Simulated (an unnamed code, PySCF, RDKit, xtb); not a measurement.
# Which structure has the formula C2FS?, part 2 of 2

Only the formula C2FS is given (odd number of electrons). Aim: find the structure of lowest free energy at 298.15 K, then its properties.

xtb, the unnamed code and PySCF; isolated molecules. Earlier steps stand in the parts before.

## (14) Frequencies after a tight-binding relaxation (GFN2-xTB)

Contents of start.xyz:

```xyz
4
c079
C      0.000000     0.000000    -0.525842
C      0.000000     0.000000     0.704020
F      0.000000     0.000000     1.972144
S      0.000000     0.000000    -2.150322
```

Command:

```sh
$ xtb start.xyz --gfn 2 --ohess tight --uhf 1
```

Log, cut to the lines that bear on the results:

```text
* xtb version 6.7.1
[...]
          :  # basis functions                  22          :
[...]
          :  # electrons                        21          :
[...]
          :  Hamiltonian                  GFN2-xTB          :
[...]
          :  net charge                          0          :
          :  unpaired electrons                  1          :
[...]
   *** convergence criteria satisfied after 10 iterations ***
[...]
   *** GEOMETRY OPTIMIZATION CONVERGED AFTER 5 ITERATIONS ***
[...]
   *** convergence criteria satisfied after 3 iterations ***
[...]
         ::                     SUMMARY                     ::
         :::::::::::::::::::::::::::::::::::::::::::::::::::::
         :: total energy             -12.139807777659 Eh    ::
         :: gradient norm              0.000092680296 Eh/a0 ::
         :: HOMO-LUMO gap              5.160684638327 eV    ::
         ::.................................................::
         :: SCC energy               -12.285598987900 Eh    ::
         :: -> isotropic ES            0.004387926324 Eh    ::
         :: -> anisotropic ES          0.002531787734 Eh    ::
         :: -> anisotropic XC         -0.000586608766 Eh    ::
         :: -> dispersion             -0.001921668219 Eh    ::
         :: repulsion energy           0.145791210241 Eh    ::
         :: add. restraining           0.000000000000 Eh    ::
         :: total charge              -0.000000000000 e     ::
         :::::::::::::::::::::::::::::::::::::::::::::::::::::
[...]
        11        1.5000           -0.3951063             -10.7514 (HOMO)
        12                         -0.2054547              -5.5907 (LUMO)
[...]
     #   Z          covCN         q      C6AA      α(0)
     1   6 C        1.957     0.002    31.032     8.996
     2   6 C        1.780     0.136    27.885     8.536
Molecule has the following symmetry elements: (Cinf) (sigma)
It seems to be the Cinfv point group
     3   9 F        0.785    -0.104    10.291     3.789
     4  16 S        0.991    -0.034   140.562    20.053
[...]
          | TOTAL ENERGY              -12.139807777659 Eh   |
          | TOTAL ENTHALPY            -12.123030430458 Eh   |
          | TOTAL FREE ENERGY         -12.154507386285 Eh   |
          | GRADIENT NORM               0.000092620703 Eh/α |
[...]
```

## (15) Electronic excitations (TD-B3LYP/def2-SVPD)

start.xyz, as its differences from that of step 14:

```diff
@@ -1,3 +1,3 @@
 4
-c079
+
 C      0.000000     0.000000    -0.525842
```

Contents of input.py:

```python
from pyscf import gto, dft, tdscf

molecule = gto.Mole()
molecule.atom = 'start.xyz'
molecule.max_memory = 1860
molecule.spin = 1
molecule.basis = 'def2-svpd'
molecule.charge = 0
molecule.verbose = 3
molecule.build()

calc0 = dft.UKS(molecule, xc='b3lyp')
calc0 = calc0.density_fit(auxbasis='def2-universal-jkfit')
calc0.grids.level = 2
calc0.max_cycle = 100
calc0.kernel()
if not calc0.converged:
    calc0 = calc0.newton().run(calc0.mo_coeff, calc0.mo_occ)

e_tot = calc0.e_tot
print(f'total energy: {e_tot:.8f} hartree')

td = calc0.TDA()
td.nstates = 5
td.kernel()
td.analyze()
roots = td.e * 27.211386
osc = td.oscillator_strength()
print('state   eV      nm      f')
for i, (w, f) in enumerate(zip(roots, osc), 1):
    print('%3d %9.4f %8.1f %9.5f' % (i, w, 1239.842 / w, f))
```

Command:

```sh
$ OMP_NUM_THREADS=1 python input.py
```

Log:

```text
WARN: HOMO -0.24198160306555 >= LUMO -0.24198160306555

converged SCF energy = -573.884678059535  <S^2> = 0.76179436  2S+1 = 2.0117598
total energy: -573.88467806 hartree
Excitation energies (eV)
[0.09660334 3.43655541 3.77713115 4.93644101 5.1521466 ]

** Excitation energies and oscillator strengths **
state   eV      nm      f
  1    0.0966  12834.4   0.00000
  2    3.4366    360.8   0.00000
  3    3.7771    328.2   0.05002
  4    4.9364    251.2   0.00001
  5    5.1521    240.6   0.00000
```

The roots found:

```tsv
excited state	energy (eV)	strength
1	0.097	0.0000
2	3.437	0.0000
3	3.777	0.0500
4	4.936	0.0000
5	5.152	0.0000
```

## (16) The cation at the same geometry (PBE0/def2-TZVPD)

Contents of input.yaml:

```yaml
crystal:
  periodic: [false, false, false]
  atoms:
    - symbol: C
      position_ang: [0.000000, 0.000000, -0.525842]
    - symbol: C
      position_ang: [0.000000, 0.000000, 0.704020]
    - symbol: F
      position_ang: [0.000000, 0.000000, 1.972144]
    - symbol: S
      position_ang: [0.000000, 0.000000, -2.150322]
basis:
  gaussian:
    orbitals: def2-TZVPD
total_charge: 1
hamiltonian:
  xc: {name: PBE0}
```

Command:

```sh
$ dft run input.yaml --threads 1 --pin off --max-ram 2610MiB --events-out events.jsonl --progress --plain --runs-dir runs
```

Log:

```text
Warning: RAYON_NUM_THREADS=1 ignored (pool sized by the plan → 1); use --threads N
Functional definition: PBE0
  name "PBE0"
  parameter a = 0.25
  parameter kappa = 0.804
  parameter beta = 0.06672455060314922
  exchange = (1 - a)*pbe_x(kappa = kappa, mu = beta*pi^2/3) + a*exact_x
  correlation = pbe_c(beta = beta)
860 factors; their error is unknown
mean field evaluation 1: about -15592.5577 eV, gradient 7.5e1 eV
mean field evaluation 2: about -15547.5467 eV, gradient 1.4e2 eV
mean field evaluation 4: about -15603.8781 eV, gradient 2.6e1 eV
mean field evaluation 8: about -15605.7204 eV, gradient 1.9e-1 eV
mean field evaluation 16: about -15605.7645 eV, gradient 1.2e-4 eV
mean field -15605.76446520 eV, -573.5012661291 hartree, gradient 2.5e-5 eV, S^2 0.000000; 0 other end points of the search recorded, 0 dependent functions left out
reference -15605.76449367 eV, -573.5012671751 hartree; 18, 18 occupied and 142, 142 virtual orbitals, 860 factors
Total energy: -15605.76449367 eV, -573.5012671751 hartree
```

Run time: 2.3 s. Hardware: 1 thread of Intel Xeon 6975P-C (Granite Rapids), shared host.

Difference from the parent: 10.12 eV. Only this spin of the product was run; a higher spin can lie lower.

## (17) The anion at the same geometry (PBE0/def2-TZVPD)

input.yaml, as its differences from that of step 16:

```diff
@@ -12,6 +12,5 @@
 basis:
-  gaussian:
-    orbitals: def2-TZVPD
-total_charge: 1
-hamiltonian:
-  xc: {name: PBE0}
+  gaussian: {orbitals: def2-TZVPD}
+hamiltonian: {xc: pbe0}
+scf: {lower_state_search: "off"}
+total_charge: -1
```

Command:

```sh
$ dft run input.yaml --threads 1 --pin off --max-ram 2610MiB --events-out events.jsonl --progress --plain --runs-dir runs
```

Log, cut to the lines that bear on the results:

```text
Warning: RAYON_NUM_THREADS=1 ignored (pool sized by the plan → 1); use --threads N
Functional definition: PBE0
  name "PBE0"
[...]
860 factors; their error is unknown
[...]
mean field -15618.12487016 eV, -573.9555026331 hartree, gradient 6.5e-6 eV, S^2 0.000000; 0 other end points of the search recorded, 0 dependent functions left out
reference -15618.12490883 eV, -573.9555040542 hartree; 19, 19 occupied and 141, 141 virtual orbitals, 860 factors
Total energy: -15618.12490883 eV, -573.9555040542 hartree
Checks for a lower state left out: stability, starts, cluster_reference, orbital_swaps, neighbouring_geometries, increment
```

It took 1.4 s on 1 thread of Intel Xeon 6975P-C (Granite Rapids), shared host.

Parent less the species with the added electron: 2.24 eV.

## (18) The quartet at the same geometry (PBE0/def2-TZVPD)

Contents of input.yaml:

```yaml
crystal:
  periodic: [false, false, false]
  atoms:
    - {symbol: C, position_ang: [0.000000, 0.000000, -0.525842]}
    - {symbol: C, position_ang: [0.000000, 0.000000, 0.704020]}
    - {symbol: F, position_ang: [0.000000, 0.000000, 1.972144]}
    - {symbol: S, position_ang: [0.000000, 0.000000, -2.150322]}
basis:
  gaussian:
    orbitals: def2-TZVPD
magnetization:
  spin_polarized: true
  initial_magnetization: 3
hamiltonian:
  xc: {name: PBE0}
```

Command:

```sh
$ dft run input.yaml --threads 1 --pin off --max-ram 2610MiB --events-out events.jsonl --progress --plain --runs-dir runs
```

Log:

```text
Warning: RAYON_NUM_THREADS=1 ignored (pool sized by the plan → 1); use --threads N
Functional definition: PBE0
  name "PBE0"
  parameter a = 0.25
  parameter kappa = 0.804
  parameter beta = 0.06672455060314922
  exchange = (1 - a)*pbe_x(kappa = kappa, mu = beta*pi^2/3) + a*exact_x
  correlation = pbe_c(beta = beta)
860 factors; their error is unknown
mean field evaluation 1: about -15603.8797 eV, gradient 3.7e1 eV
mean field evaluation 2: about -15572.6336 eV, gradient 7.5e1 eV
mean field evaluation 4: about -15609.8223 eV, gradient 1.5e1 eV
mean field evaluation 8: about -15611.0476 eV, gradient 2.0e-1 eV
mean field evaluation 16: about -15611.0954 eV, gradient 1.1e-3 eV
mean field evaluation 32: about -15611.0637 eV, gradient 2.2e0 eV
mean field -15611.09542593 eV, -573.6971753223 hartree, gradient 4.6e-6 eV, S^2 3.782717; 3 other end points of the search recorded, 0 dependent functions left out
reference -15611.09546163 eV, -573.6971766344 hartree; 20, 17 occupied and 140, 143 virtual orbitals, 860 factors
Total energy: -15611.09546163 eV, -573.6971766344 hartree
```

Wall time 11 s (1 thread of Intel Xeon 6975P-C (Granite Rapids), shared host).

It lies 4.79 eV above the doublet.

## (19) Stability of the SCF solution (PBE0/def2-SVP)

Contents of calc.py:

```python
from pyscf import gto, dft

mol = gto.M(
    atom='C 0.000000 0.000000 -0.525842; C 0.000000 0.000000 0.704020; F 0.000000 0.000000 1.972144; S 0.000000 0.000000 -2.150322',
    spin=1,
    charge=0,
    max_memory=1860,
    basis='def2-svp',
    verbose=3,
)

ks = dft.UKS(mol)
ks.xc = 'pbe0'
ks = ks.density_fit(auxbasis='def2-universal-jkfit')
ks.max_cycle = 100
ks.grids.level = 3
ks.kernel()
if not ks.converged:
    ks = ks.newton().run(ks.mo_coeff, ks.mo_occ)

e_tot = ks.e_tot
print('Final energy', e_tot)
mo_i, mo_e, stable_i, stable_e = ks.stability(internal=True, external=True, return_status=True)
print('stable: internal', stable_i, 'external', stable_e)
```

Command:

```sh
$ OMP_NUM_THREADS=1 python calc.py
```

Log:

```text
WARN: HOMO -0.241845265797931 >= LUMO -0.241845265797931

converged SCF energy = -573.529399573388  <S^2> = 0.76540942  2S+1 = 2.0153505
Final energy -573.5293995733883
<class 'pyscf.df.df_jk.DFUKS'> wavefunction is stable in the internal stability analysis
<class 'pyscf.df.df_jk.DFUKS'> wavefunction is stable in the real -> complex stability analysis
<class 'pyscf.df.df_jk.DFUKS'> wavefunction has an UHF/UKS -> GHF/GKS instability
stable: internal True external False
```

The stability test raises a flag; for an open shell a flag towards a general spinor solution can be the free rotation of the spin.

## (20) What came out

The summary covers parts 1 to 2.

| quantity | value |
| --- | --- |
| lowest structure found | FC#C[S], doublet, C∞v |
| next finalist | FC1=[C]S1, doublet, 20.9 kcal/mol higher in G |
| share at equilibrium, among the finalists | 100.0 % |
| funnel | 26 starts, 4 minima at GFN2-xTB, 4 screening runs, 3 relaxed, 3 ranked |
| harmonic wavenumbers, lowest and highest (PBE0-D3(BJ)/def2-SVP) | 148 and 2258 cm⁻¹ |
| rotational constants, same geometry | 0.07664 cm⁻¹ |
| dipole moment (PBE0/def2-TZVPD) | 1.09 D |
| HOMO energy (highest over α and β) (PBE0/def2-TZVPD) | -6.67 eV |
| LUMO energy (lowest over α and β) (PBE0/def2-TZVPD) | -4.35 eV |
| lowest excitation (TD-B3LYP/def2-SVPD) | 0.10 eV (f = 0.000) |
| strongest of the states computed, same level | 3.78 eV (f = 0.050) |
| vertical ionisation energy (to the singlet cation) | 10.12 eV |
| vertical electron affinity | 2.24 eV |
| vertical quartet less doublet | +4.79 eV |

In words: `FC#C[S]` comes out lowest. The margin of 20.9 kcal/mol over the next finalist is beyond the usual error of the last level; it says nothing of structures that weren't ranked. GFN2-xTB, HF/STO-3G, r2SCAN-D4/def2-SVP, PBE0-D3(BJ)/def2-SVP, HF/def2-SVP and MP2/def2-SVP already put its bonding pattern lowest among the structures in one piece. The lowest root, under 0.4 eV, can be the other component of a degenerate ground state rather than an excitation. The stability test raises a flag; for an open shell a flag towards a general spinor solution can be the free rotation of the spin. The search is not exhaustive (a finite list of starts, one conformer a finalist), so a lower isomer can't be ruled out.
